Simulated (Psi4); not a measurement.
# MP3/def2-TZVPP run of HNCO (isocyanic acid)

What is the vertical singlet–triplet gap of HNCO (isocyanic acid) at MP3/def2-TZVPP? 

The results are computed with Psi4 1.11.

## Step 1: Starting point

HNCO: 4 atoms, total charge 0, spin state singlet. As SMILES, `N=C=O`. The coordinates come from a PBE0-D4/def2-TZVP relaxation.

Bond lengths: N1–C2 1.208 Å, C2–O3 1.161 Å, N1–H4 1.004 Å. Angles: N1–C2–O3 173.0°, C2–N1–H4 125.4°.

## Step 2: The energy at MP3/def2-TZVPP

calc.inp reads:

```
memory 1600 mb

molecule {
  0 1
  N      0.505000    -0.390800    -0.422600
  C     -0.462300     0.160800     0.046400
  O     -1.461800     0.645200     0.383400
  H      1.419000    -0.415200    -0.007200
  symmetry c1
}

set {
  basis           def2-TZVPP
  puream          true
  e_convergence   1e-09
  d_convergence   1e-08
  scf_type        pk
  num_frozen_docc 3
  mp_type         conv
}

energy('mp3')
```

Launch:

```console
$ psi4 -n 1 calc.inp calc.out
```

calc.out:

```text
[...]
  Running in c1 symmetry.
[...]
  Nuclear repulsion =   59.480594069378860
[...]
  Multiplicity = 1
[...]
  Nalpha       = 11
  Nbeta        = 11
[...]
    Number of basis functions: 107
[...]
   @RHF iter   1:  -167.75479735400265   -7.59827e-01   4.45096e-03 DIIS/ADIIS
[...]
   @RHF iter  12:  -167.83771493326574   -1.36708e-11   6.62350e-09 DIIS
[...]
    Orbital Energies [Eh]
    ---------------------
    Doubly Occupied:
       1A    -20.620865     2A    -15.590694     3A    -11.410816
       4A     -1.479048     5A     -1.265179     6A     -0.815399
       7A     -0.733103     8A     -0.660121     9A     -0.649181
      10A     -0.486048    11A     -0.453971
[...]
  @RHF Final Energy:  -167.83771493326574
   => Energetics <=
    Nuclear Repulsion Energy =             59.4805940693788600
    One-Electron Energy =                -346.3077668710436683
    Two-Electron Energy =                 118.9894578683990574
    Total Energy =                       -167.8377149332657439
[...]
 Multipole Moments:
 ------------------------------------------------------------------------------------
     Multipole            Electronic (a.u.)      Nuclear  (a.u.)        Total (a.u.)
 ------------------------------------------------------------------------------------
 L = 1.  Multiply by 2.5417464519 to convert [e a0] to [Debye]
 Dipole X            :         -0.9078895            1.7679693            0.8600799
 Dipole Y            :          0.4429644           -0.5238936           -0.0809292
 Dipole Z            :          0.3109306           -0.0203745            0.2905561
 Magnitude           :                                                    0.9114328
[...]
	SCS-MP2 Total Energy (a.u.)        :  -168.39656280105180
	SOS-MP2 Total Energy (a.u.)        :  -168.38868672363793
[...]
	SOS-PI-MP2 Total Energy (a.u.)     :  -168.43106916905117
[...]
	MP2 Total Energy (a.u.)            :  -168.41231495587957
[...]
	SCS-MP3 Total Energy (a.u.)        :  -168.39461164615233
[...]
	MP3 Total Energy (a.u.)            :  -168.40451033628170
[...]
```

It took 23 s on 1 thread of Intel Xeon Platinum 8259CL at 2.50GHz (Skylake/Cascade Lake), shared host; peak memory 1.5 GiB.

## Step 3: The triplet at the same level

job.inp reads:

```
memory 1600 mb

molecule {
  0 3
  N      0.505000    -0.390800    -0.422600
  C     -0.462300     0.160800     0.046400
  O     -1.461800     0.645200     0.383400
  H      1.419000    -0.415200    -0.007200
  symmetry c1
  no_reorient
  no_com
}

set {
  basis def2-TZVPP
  reference uhf
  puream true
  e_convergence 1e-09
  d_convergence 1e-08
  scf_type pk
  num_frozen_docc 3
  maxiter 100
  mp_type conv
}

e_tot, wfn = energy("mp3", return_wfn=True)
```

Launch:

```console
$ psi4 -i job.inp -o job.out -n 1
```

job.out:

```text
[...]
  Running in c1 symmetry.
[...]
  Nuclear repulsion =   59.480594069378874
[...]
  Multiplicity = 3
[...]
  Nalpha       = 12
  Nbeta        = 10
[...]
    Number of basis functions: 107
[...]
   @UHF iter   1:  -167.56432099514456   -5.69351e-01   3.12556e-03 ADIIS/DIIS
[...]
   @UHF iter  21:  -167.63285638761423   -5.74119e-12   9.88474e-09 DIIS
[...]
   @S^2 Observed:                2.110826264E+00
[...]
    Orbital Energies [Eh]
    ---------------------
    Alpha Occupied:
       1A    -20.643446     2A    -15.655228     3A    -11.303967
       4A     -1.501956     5A     -1.321654     6A     -0.862273
       7A     -0.758026     8A     -0.714348     9A     -0.700292
      10A     -0.584917    11A     -0.569018    12A     -0.220559
    Alpha Virtual:
      13A      0.115048    14A      0.198135    15A      0.205768
      16A      0.276949    17A      0.320746    18A      0.331420
      19A      0.441842    20A      0.481074    21A      0.492279
      22A      0.540666    23A      0.558222    24A      0.618463
      25A      0.665412    26A      0.702929    27A      0.729630
[...]
  @UHF Final Energy:  -167.63285638761423
   => Energetics <=
    Nuclear Repulsion Energy =             59.4805940693788742
    One-Electron Energy =                -346.0949189797473764
    Two-Electron Energy =                 118.9814685227542839
    Total Energy =                       -167.6328563876142255
  UHF NO Occupations:
  HONO-2 :   10  A 1.9518462
  HONO-1 :   11  A 1.0000000
  HONO-0 :   12  A 1.0000000
  LUNO+0 :   13  A 0.0481538
  LUNO+1 :   14  A 0.0038314
[...]
 Multipole Moments:
 ------------------------------------------------------------------------------------
     Multipole            Electronic (a.u.)      Nuclear  (a.u.)        Total (a.u.)
 ------------------------------------------------------------------------------------
 L = 1.  Multiply by 2.5417464519 to convert [e a0] to [Debye]
 Dipole X            :         18.7885201          -17.9792323            0.8092878
 Dipole Y            :         -5.8115732            5.6230691           -0.1885041
 Dipole Z            :         -0.6391660            0.7184739            0.0793079
 Magnitude           :                                                    0.8347276
[...]
	SCS-MP2 Total Energy (a.u.)        :  -168.13570644204816
	SOS-MP2 Total Energy (a.u.)        :  -168.12871894672776
[...]
	SOS-PI-MP2 Total Energy (a.u.)     :  -168.16686222050572
[...]
	MP2 Total Energy (a.u.)            :  -168.14968143268902
[...]
	SCS-MP3 Total Energy (a.u.)        :  -168.13934507320931
[...]
	MP3 Total Energy (a.u.)            :  -168.16423595733363
[...]
```

Wall time 52 s (1 thread of Intel Xeon Platinum 8259CL at 2.50GHz (Skylake/Cascade Lake), shared host); peak memory 1.5 GiB.

## Step 4: What came out

Level: MP3/def2-TZVPP, 3 core orbitals frozen.

```
                                                           quantity          value
                                              singlet: total energy  -168.40451 Eh
                       singlet: HOMO energy (Hartree–Fock orbitals)      -12.35 eV
                       singlet: LUMO energy (Hartree–Fock orbitals)        3.32 eV
                     singlet: HOMO–LUMO gap (Hartree–Fock orbitals)       15.67 eV
               singlet: correlation energy (3 core orbitals frozen)     -566.8 mEh
                                              triplet: total energy  -168.16424 Eh
triplet: HOMO energy (Hartree–Fock orbitals) (highest over α and β)       -6.00 eV
 triplet: LUMO energy (Hartree–Fock orbitals) (lowest over α and β)       -0.37 eV
               triplet: correlation energy (3 core orbitals frozen)     -531.4 mEh
                         triplet: ⟨S²⟩ of the reference determinant          2.111
                   vertical energy of the triplet above the singlet       6.538 eV
```

**Reading.** At this shape the triplet lies 6.54 eV (151 kcal/mol) above the singlet. ⟨S²⟩ (triplet) is 2.11 where a pure triplet has 2.00: the reference is spin-contaminated.
